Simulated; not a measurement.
Input file for the program: R-CCSD(T)/def2-SVPD on C2H2 (SMILES C#C) with ghost functions.

Input:
```yaml
crystal:
  periodic: [false, false, false]
  atoms:
    - {symbol: C, position_ang: [-0.36684336, -0.09415075, 0.76662074]}
    - {symbol: C, position_ang: [-0.26250146, -1.05475692, 0.05944209]}
    - {symbol: H, position_ang: [-0.44791120, 0.75045712, 1.40921915]}
    - {symbol: H, position_ang: [-0.17604532, -1.90233454, -0.57582001]}
basis:
  gaussian:
    orbitals: def2-SVPD
    ghost_atoms:
      - {symbol: C, position_ang: [1.57313081, -0.84335101, 3.77882438]}
      - {symbol: I, position_ang: [0.86105970, 1.12350394, 4.30884203]}
      - {symbol: H, position_ang: [1.21202640, -1.52884790, 4.53659620]}
      - {symbol: H, position_ang: [1.16847929, -1.07623622, 2.80040813]}
      - {symbol: H, position_ang: [2.65586688, -0.79832241, 3.76548303]}
magnetization: {spin_polarized: false}
correlation: {method: ccsd_t, electrons: outside_noble_gas}
scf: {lower_state_search: off}
```

It printed:

```
WARN dft: RAYON_NUM_THREADS=1 ignored (pool sized by the plan → 1); use --threads N
Functional definition: HF
these checks for a lower state are left out or cut short: stability, starts, cluster_reference, orbital_swaps, neighbouring_geometries, increment
integrals: 0.26 GiB planned
1115 factors; integrals over basis functions are off by at most 1.3e-3 eV
mean field: 0.24 GiB planned
mean field evaluation 1: about -2087.7050 eV, gradient 2.0e1 eV
mean field evaluation 2: about -2087.7047 eV, gradient 2.0e1 eV
mean field evaluation 4: about -2088.8667 eV, gradient 1.5e0 eV
mean field evaluation 8: about -2088.8749 eV, gradient 5.6e-5 eV
mean field -2088.87488149 eV, -76.7647360045 hartree, gradient 1.4e-6 eV, S^2 0.000000; 0 other end points of the search recorded, 0 dependent functions left out
2 core orbitals not correlated
reference -2088.87488149 eV, -76.7647360045 hartree; 5, 5 occupied and 128, 128 virtual orbitals, 1115 factors
second order -7.26104740 eV of doubles, -0.00000000 eV of singles
coupled cluster: 0.76 GiB planned
cycle   1  -7.38737322 eV  change   -1.3e-1 eV  update   6.8e-2
cycle   2  -7.62567761 eV  change   -2.4e-1 eV  update   2.2e-2
cycle   3  -7.68276431 eV  change   -5.7e-2 eV  update   1.1e-2
cycle   4  -7.68877283 eV  change   -6.0e-3 eV  update   3.2e-3
cycle   5  -7.68988247 eV  change   -1.1e-3 eV  update   7.4e-4
cycle   6  -7.69003485 eV  change   -1.5e-4 eV  update   2.0e-4
cycle   7  -7.69009776 eV  change   -6.3e-5 eV  update   5.4e-5
cycle   8  -7.69012478 eV  change   -2.7e-5 eV  update   1.8e-5
cycle   9  -7.69012201 eV  change    2.8e-6 eV  update   5.0e-6
perturbative correction -0.34072484 eV, -0.0125214070 hartree
Total energy: -2096.90572834 eV, -77.0598641828 hartree
Checks for a lower state left out: stability, starts, cluster_reference, orbital_swaps, neighbouring_geometries, increment
```

The run converged.

Cost: about 13 core-seconds (a rough figure).
